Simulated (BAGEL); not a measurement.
**One shape, several levels: C3H4O2 (SMILES O=C/C=C\O)**

We compute a comparison of 4 runs (B3LYP/6-31G*, B3LYP/def2-SVP, PBE0/def2-SVP, RI-MP2/def2-SVP) of C3H4O2. 

The calculation is run with BAGEL 1.2.2.

### Step 1. The structure to begin with

The species is C3H4O2 (9 atoms), meant as a singlet with charge 0. As SMILES, `O=C/C=C\O`. The shape is that of a PBE0-D4/def2-TZVP optimisation. This is one conformer, not always the lowest.

Bond lengths: O1–C2 1.235 Å, C2–C3 1.428 Å, C3–C4 1.361 Å, C4–O5 1.306 Å, C2–H6 1.103 Å, C3–H7 1.080 Å, C4–H8 1.088 Å, O5–H9 1.010 Å. Angles: O1–C2–C3 123.3°, C2–C3–C4 118.6°, C3–C4–O5 123.5°, O1–C2–H6 118.9°, C3–C2–H6 117.8°, C2–C3–H7 120.8°, C4–C3–H7 120.6°, C3–C4–H8 122.4°, O5–C4–H8 114.1°, C4–O5–H9 105.2°.

### Step 2. The energy at B3LYP/6-31G(d) (density fitting with qzvpp-jkfit, spherical functions) (run 1)

input.json reads:

```json
{ "bagel" : [

{
  "title" : "molecule",
  "basis" : "6-31gs.json",
  "df_basis" : "qzvpp-jkfit",
  "angstrom" : true,
  "geometry" : [
    { "atom" : "O", "xyz" : [      -0.705100,       1.593700,       0.176500 ] },
    { "atom" : "C", "xyz" : [       0.445800,       1.145900,       0.180700 ] },
    { "atom" : "C", "xyz" : [       0.748800,      -0.238600,       0.008600 ] },
    { "atom" : "C", "xyz" : [      -0.279100,      -1.113300,      -0.170200 ] },
    { "atom" : "O", "xyz" : [      -1.534500,      -0.755100,      -0.193000 ] },
    { "atom" : "H", "xyz" : [       1.287900,       1.843400,       0.323800 ] },
    { "atom" : "H", "xyz" : [       1.771200,      -0.587100,       0.019200 ] },
    { "atom" : "H", "xyz" : [      -0.119600,      -2.180300,      -0.307200 ] },
    { "atom" : "H", "xyz" : [      -1.526800,       0.245100,      -0.055400 ] }
  ]
},

{ "title" : "ks", "xc_func" : "b3lyp" },

{ "title" : "print", "file" : "orbitals.molden", "orbitals" : true }

]}
```

The basis set 6-31G* is read from a file made from the Basis Set Exchange's data (not shown).

On the command line:

```console
$ BAGEL_NUM_THREADS=1 BAGEL input.json > input.out
```

The log of the run:

```text
* using 1 threads per process

  ===============================================================
  ===============================================================

  *** Geometry ***

  { "atom" : "O", "xyz" : [     -1.332446,      3.011657,      0.333537 ] },
  { "atom" : "C", "xyz" : [      0.842440,      2.165437,      0.341474 ] },
  { "atom" : "C", "xyz" : [      1.415027,     -0.450889,      0.016252 ] },
[... 5 lines of this table left out ...]
  { "atom" : "H", "xyz" : [     -2.885234,      0.463172,     -0.104691 ] },

  Number of auxiliary basis functions:      451

  Since a DF basis is specified, we compute 2- and 3-index integrals:
    o Being stored without compression. Storage requirement is 0.022 GB

  Number of basis functions:       78
  Number of electrons      :       38

    * METHOD: MOLECULE                             0.14

  *** Kohn-Sham DFT ***

    * Removing 17717 points whose weight is below 1.00e-10
    * Grid points: 116437

  === Nuclear Repulsion ===
   166.6398082011

       - DIIS with orbital gradients will be used.

  === KS iteration (b3lyp / 6-31gs.json) ===
      0       -238.33265300          0.15396287           0.33
      1       -211.37157036          0.18174213           0.33
      2       -217.35867715          0.20126169           0.36
[... 19 lines of this table left out ...]
     22       -267.14330302          0.00000001           0.31
    * SCF iteration converged.

    * Permanent dipole moment:
           (   -0.845198,     0.535690,     0.025302) a.u.

    * METHOD: KS                                   7.91

    * METHOD: PRINT                                0.01

  ===============================================================
```

Wall time 8.4 s (1 thread of Intel Xeon 6975P-C (Granite Rapids), shared host); peak memory 0.42 GiB.

### Step 3. A single-point energy at B3LYP/def2-SVP (density fitting with qzvpp-jkfit) (run 2)

dft.json reads:

```json
{ "bagel" : [

{
  "title" : "molecule",
  "basis" : "svp",
  "df_basis" : "qzvpp-jkfit",
  "angstrom" : true,
  "geometry" : [
    { "atom" : "O", "xyz" : [      -0.705100,       1.593700,       0.176500 ] },
    { "atom" : "C", "xyz" : [       0.445800,       1.145900,       0.180700 ] },
    { "atom" : "C", "xyz" : [       0.748800,      -0.238600,       0.008600 ] },
    { "atom" : "C", "xyz" : [      -0.279100,      -1.113300,      -0.170200 ] },
    { "atom" : "O", "xyz" : [      -1.534500,      -0.755100,      -0.193000 ] },
    { "atom" : "H", "xyz" : [       1.287900,       1.843400,       0.323800 ] },
    { "atom" : "H", "xyz" : [       1.771200,      -0.587100,       0.019200 ] },
    { "atom" : "H", "xyz" : [      -0.119600,      -2.180300,      -0.307200 ] },
    { "atom" : "H", "xyz" : [      -1.526800,       0.245100,      -0.055400 ] }
  ]
},

{
  "title" : "ks",
  "xc_func" : "b3lyp"
},

{
  "title" : "print",
  "file" : "orbitals.molden",
  "orbitals" : true
}

]}
```

On the command line:

```console
$ BAGEL_NUM_THREADS=1 BAGEL dft.json > dft.out
```

The log of the run:

```text
* using 1 threads per process

  ===============================================================
  ===============================================================

  *** Geometry ***

  { "atom" : "O", "xyz" : [     -1.332446,      3.011657,      0.333537 ] },
  { "atom" : "C", "xyz" : [      0.842440,      2.165437,      0.341474 ] },
  { "atom" : "C", "xyz" : [      1.415027,     -0.450889,      0.016252 ] },
[... 5 lines of this table left out ...]
  { "atom" : "H", "xyz" : [     -2.885234,      0.463172,     -0.104691 ] },

  Number of auxiliary basis functions:      451

  Since a DF basis is specified, we compute 2- and 3-index integrals:
    o Being stored without compression. Storage requirement is 0.029 GB

  Number of basis functions:       90
  Number of electrons      :       38

    * METHOD: MOLECULE                             0.16

  *** Kohn-Sham DFT ***

    * Removing 17717 points whose weight is below 1.00e-10
    * Grid points: 116437

  === Nuclear Repulsion ===
   166.6398082011

       - DIIS with orbital gradients will be used.

  === KS iteration (b3lyp / svp) ===
      0       -236.36910276          0.13332242           0.46
      1       -211.00872854          0.18486442           0.42
      2       -215.48759345          0.19719754           0.35
[... 18 lines of this table left out ...]
     21       -266.95791207          0.00000001           0.36
    * SCF iteration converged.

    * Permanent dipole moment:
           (   -0.801443,     0.530915,     0.027150) a.u.

    * METHOD: KS                                   8.68

    * METHOD: PRINT                                0.01

  ===============================================================
```

Run time: 9.3 s. Hardware: 1 thread of Intel Xeon 6975P-C (Granite Rapids), shared host; peak memory 0.47 GiB.

Run 3 isn't shown in full; the table further down has it.

### Step 4. The energy at RI-MP2/def2-SVP (density fitting with qzvpp-jkfit) (run 4)

calc.json reads:

```json
{ "bagel" : [

{
  "title" : "molecule",
  "basis" : "svp",
  "df_basis" : "qzvpp-jkfit",
  "angstrom" : true,
  "geometry" : [
    { "atom" : "O", "xyz" : [      -0.705100,       1.593700,       0.176500 ] },
    { "atom" : "C", "xyz" : [       0.445800,       1.145900,       0.180700 ] },
    { "atom" : "C", "xyz" : [       0.748800,      -0.238600,       0.008600 ] },
    { "atom" : "C", "xyz" : [      -0.279100,      -1.113300,      -0.170200 ] },
    { "atom" : "O", "xyz" : [      -1.534500,      -0.755100,      -0.193000 ] },
    { "atom" : "H", "xyz" : [       1.287900,       1.843400,       0.323800 ] },
    { "atom" : "H", "xyz" : [       1.771200,      -0.587100,       0.019200 ] },
    { "atom" : "H", "xyz" : [      -0.119600,      -2.180300,      -0.307200 ] },
    { "atom" : "H", "xyz" : [      -1.526800,       0.245100,      -0.055400 ] }
  ]
},

{ "title" : "hf" },

{ "title" : "mp2", "ncore" : 5 }

]}
```

On the command line:

```console
$ BAGEL_NUM_THREADS=1 BAGEL calc.json > calc.out
```

The log of the run:

```text
* using 1 threads per process

  ===============================================================
  ===============================================================

  *** Geometry ***

  { "atom" : "O", "xyz" : [     -1.332446,      3.011657,      0.333537 ] },
  { "atom" : "C", "xyz" : [      0.842440,      2.165437,      0.341474 ] },
  { "atom" : "C", "xyz" : [      1.415027,     -0.450889,      0.016252 ] },
[... 5 lines of this table left out ...]
  { "atom" : "H", "xyz" : [     -2.885234,      0.463172,     -0.104691 ] },

[... 23 lines left out ...]
    * SCF iteration converged.
[... 1 line left out ...]
    * Permanent dipole moment:
[... 2 lines left out ...]
    * METHOD: HF                                   1.00

  *** RHF ***

  === Nuclear Repulsion ===
   166.6398082011

      * DIIS with orbital gradients will be used.

  === RHF iteration (svp) ===
      0       -265.42945314          0.00000000           0.05
    * SCF iteration converged.

    * Permanent dipole moment:
           (   -1.069388,     0.609877,     0.022730) a.u.

  === DF-MP2 calculation ===

    * freezing 5 orbitals
    * 3-index integral transformation done
    * assembly done

      MP2 correlation energy:   -0.7600893547      0.04

      MP2 total energy:       -266.1895424904

    * METHOD: MP2                                  0.16

  ===============================================================
```

It took 1.6 s on 1 thread of Intel Xeon 6975P-C (Granite Rapids), shared host; peak memory 0.11 GiB.

### Step 5. The series

```
run                                                                 level  frozen core orbitals  energy (Eh)  dipole moment (D)  HOMO energy (eV)  LUMO energy (eV)  wall time
  1  B3LYP/6-31G* (density fitting with qzvpp-jkfit, spherical functions)                     –  -267.143303               2.54             -6.88             -1.55      8.4 s
  2                     B3LYP/def2-SVP (density fitting with qzvpp-jkfit)                     –  -266.957912               2.44             -7.07             -1.76      9.3 s
  3                      PBE0/def2-SVP (density fitting with qzvpp-jkfit)                     –  -266.659936               2.50             -7.34             -1.59        9 s
  4                    RI-MP2/def2-SVP (density fitting with qzvpp-jkfit)                     5  -266.189542                  –                 –                 –      1.6 s
```

### Step 6. Summary of results

| quantity | value |
| --- | --- |
| run 4: total energy | -266.18954 Eh |
| run 4: correlation energy (5 core orbitals frozen) | -760.1 mEh |

**Reading.** Over runs 1, 2, 3 the dipole moment (its size) runs from 2.44 D (B3LYP/def2-SVP) to 2.54 D (B3LYP/6-31G*). Over runs 1, 2, 3 the HOMO–LUMO gap runs from 5.31 eV (B3LYP/def2-SVP) to 5.75 eV (PBE0/def2-SVP). Totals of different functionals can't be ranked against each other. All runs together took 28 s, the longest 9.3 s.
